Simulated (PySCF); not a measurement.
Gas-phase reaction: t-C₂H₂Cl₂ + 4 C₂H₃ (vinyl) ⇌ 2 HCl + 2 C₅H₆ (cyclopentadiene)

Computed with PySCF (xtb for GFN2) and rigid-rotor harmonic-oscillator thermochemistry at 1 bar. † marks an energy on the PBE0/def2-TZVP geometry and frequencies; other levels use their own. Open shells (unrestricted): C₂H₃ (vinyl) (multiplicity 2); the rest are closed-shell singlets. GFN2 has no spin-polarisation term. B3LYP is the form with VWN-RPA correlation. The harmonic model lacks anharmonicity and excited electronic states, which grow with temperature; levels with a mode under 35 cm⁻¹ are left out. Warning, point group unlike the PBE0 one: C₅H₆ (cyclopentadiene) (GFN2-xTB).

```json
[
 {"level": "B3LYP/def2-TZVP†", "ΔE electronic, kJ": "-1055", "ΔH°(298 K), kJ": "-1019", "ΔS°(298 K), J/K": "-304", "ΔG°(2000 K), kJ": "-402"},
 {"level": "BLYP/def2-TZVP†", "ΔE electronic, kJ": "-1012", "ΔH°(298 K), kJ": "-976", "ΔS°(298 K), J/K": "-304", "ΔG°(2000 K), kJ": "-359"},
 {"level": "GFN2-xTB", "ΔE electronic, kJ": "-1356", "ΔH°(298 K), kJ": "-1318", "ΔS°(298 K), J/K": "-296", "ΔG°(2000 K), kJ": "-712"},
 {"level": "PBE/def2-SVP", "ΔE electronic, kJ": "-1150", "ΔH°(298 K), kJ": "-1114", "ΔS°(298 K), J/K": "-305", "ΔG°(2000 K), kJ": "-494"},
 {"level": "PBE/def2-TZVP†", "ΔE electronic, kJ": "-1107", "ΔH°(298 K), kJ": "-1071", "ΔS°(298 K), J/K": "-304", "ΔG°(2000 K), kJ": "-454"},
 {"level": "LDA/def2-TZVP†", "ΔE electronic, kJ": "-1293", "ΔH°(298 K), kJ": "-1257", "ΔS°(298 K), J/K": "-304", "ΔG°(2000 K), kJ": "-640"},
 {"level": "ωB97M-V/def2-TZVP†", "ΔE electronic, kJ": "-1145", "ΔH°(298 K), kJ": "-1109", "ΔS°(298 K), J/K": "-304", "ΔG°(2000 K), kJ": "-492"}
]
```
ΔH° is lowest at GFN2-xTB and highest at BLYP/def2-TZVP†. No reference value is set beside these.
